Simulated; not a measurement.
Input for the program: R-B3LYP/def2-TZVPPD on Si2H6 (SMILES [SiH3][SiH3]) with ghost functions, monomers drawn apart or pushed together. Files ending in .json are basis or fitting sets from the Basis Set Exchange.

Input:
```yaml
crystal:
  periodic: [false, false, false]
  atoms:
    - {symbol: Si, position_ang: [0.97381431, -0.00842295, 4.19412781]}
    - {symbol: Si, position_ang: [-1.17450634, 0.59302290, 3.47395310]}
    - {symbol: H, position_ang: [1.77200161, -0.54846812, 3.06696692]}
    - {symbol: H, position_ang: [0.88786990, -1.04556859, 5.25110403]}
    - {symbol: H, position_ang: [1.67829284, 1.17380484, 4.74759556]}
    - {symbol: H, position_ang: [-1.09606255, 1.63758976, 2.42456215]}
    - {symbol: H, position_ang: [-1.95897143, 1.12580876, 4.61490464]}
    - {symbol: H, position_ang: [-1.88435369, -0.58527807, 2.92048111]}
basis:
  gaussian:
    orbitals: def2-TZVPPD.json
    ghost_atoms:
      - {symbol: H, position_ang: [0.55671444, -0.76272745, 0.05311899]}
      - {symbol: H, position_ang: [-0.09818437, -0.57640907, -0.24714688]}
hamiltonian:
  xc: {name: B3LYP}
scf: {lower_state_search: off}
```

The log:

```
WARN dft: RAYON_NUM_THREADS=1 ignored (pool sized by the plan → 1); use --threads N
Functional definition: B3LYP
these checks for a lower state are left out or cut short: stability, starts, cluster_reference, orbital_swaps, neighbouring_geometries, increment
integrals: 0.14 GiB planned
1088 factors; their error is unknown
mean field: 1.16 GiB planned
mean field evaluation 1: about -15853.8404 eV, gradient 1.4e1 eV
mean field evaluation 2: about -15854.4143 eV, gradient 6.4e0 eV
mean field evaluation 4: about -15854.5373 eV, gradient 3.0e-1 eV
mean field evaluation 8: about -15854.5532 eV, gradient 3.7e-1 eV
mean field evaluation 16: about -15854.5534 eV, gradient 3.0e-6 eV
mean field -15854.55339635 eV, -582.6440907136 hartree, gradient 3.0e-6 eV, S^2 0.000000; 0 other end points of the search recorded, 0 dependent functions left out
reference -15854.55367482 eV, -582.6441009473 hartree; 17, 17 occupied and 215, 215 virtual orbitals, 1088 factors
Total energy: -15854.55367482 eV, -582.6441009473 hartree
Checks for a lower state left out: stability, starts, cluster_reference, orbital_swaps, neighbouring_geometries, increment
```

Self-consistency was reached.

Cost: very roughly 2.4 core-seconds.
